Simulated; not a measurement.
in.yaml

```yaml
crystal:
  periodic: [false, false, false]
  atoms:
    - {symbol: Al, position_ang: [0.000000, 0.000000, 1.191990]}
    - {symbol: C, position_ang: [0.000000, 0.000000, -2.148490]}
    - {symbol: H, position_ang: [0.000000, 1.571460, -3.153394]}
    - {symbol: H, position_ang: [0.000000, -1.571461, -3.153394]}
basis:
  gaussian: {orbitals: 6-31G, fitting: {mean_field: def2-universal-jkfit}}
magnetization: {spin_polarized: false, initial_magnetization: 3}
correlation: {method: fic_mrcisd_q_relaxed, electrons: valence, active_space: {window: {electrons: 7, orbitals: 6}}}
```

```sh
$ dft run in.yaml --threads 1 --pin off --events-out ev --progress --plain --max-ram 2393MiB
```

The program prints:

```
239 factors; integrals over basis functions are off by at most 1.4e-1 eV
mean field evaluation 1: about -7631.7065 eV, gradient 5.9e0 eV
mean field evaluation 2: about -7632.2713 eV, gradient 4.5e0 eV
mean field evaluation 4: about -7632.6844 eV, gradient 1.6e0 eV
mean field evaluation 8: about -7632.8352 eV, gradient 1.3e-2 eV
mean field evaluation 16: about -7633.0722 eV, gradient 1.9e-1 eV
mean field evaluation 32: about -7632.8941 eV, gradient 7.2e-2 eV
mean field evaluation 64: about -7631.1731 eV, gradient 1.1e-1 eV
mean field evaluation 96: about -7632.0101 eV, gradient 1.6e-1 eV
mean field evaluation 128: about -7633.0786 eV, gradient 2.1e-2 eV
mean field evaluation 160: about -7632.8758 eV, gradient 1.2e0 eV
mean field -7633.07859446 eV, -280.5104644598 hartree, gradient 2.5e-6 eV, S^2 3.750000; 27 other end points of the search recorded, 0 dependent functions left out
...
contracted CI cycle   8: correlation -3.26589291 eV, -0.1200193509 hartree, residual 9.80e-2 eV
contracted CI cycle   9: correlation -3.26632936 eV, -0.1200353901 hartree, residual 5.81e-2 eV
contracted CI cycle  10: correlation -3.26647088 eV, -0.1200405906 hartree, residual 3.73e-2 eV
contracted CI cycle  11: correlation -3.26652802 eV, -0.1200426907 hartree, residual 2.18e-2 eV
contracted CI cycle  12: correlation -3.26654712 eV, -0.1200433926 hartree, residual 1.35e-2 eV
contracted CI cycle  13: correlation -3.26655339 eV, -0.1200436231 hartree, residual 7.17e-3 eV
contracted CI cycle  14: correlation -3.26655519 eV, -0.1200436890 hartree, residual 3.32e-3 eV
contracted CI cycle  15: correlation -3.26655560 eV, -0.1200437043 hartree, residual 1.70e-3 eV
contracted CI cycle  16: correlation -3.26655570 eV, -0.1200437080 hartree, residual 9.59e-4 eV
contracted CI cycle  17: correlation -3.26655573 eV, -0.1200437091 hartree, residual 4.71e-4 eV
state -7633.43111553 eV, -280.5234193704 hartree; corrected -7637.33472479 eV, -280.6668743646 hartree
state -7634.61879041 eV, -280.5670656172 hartree; corrected -7637.37622107 eV, -280.6683993247 hartree
Total energy: -7637.37622107 eV, -280.6683993247 hartree
```

Ran on 1 thread of Intel Xeon 6975P-C, shared host: 3.9 s wall, 0.16 GiB peak host memory.
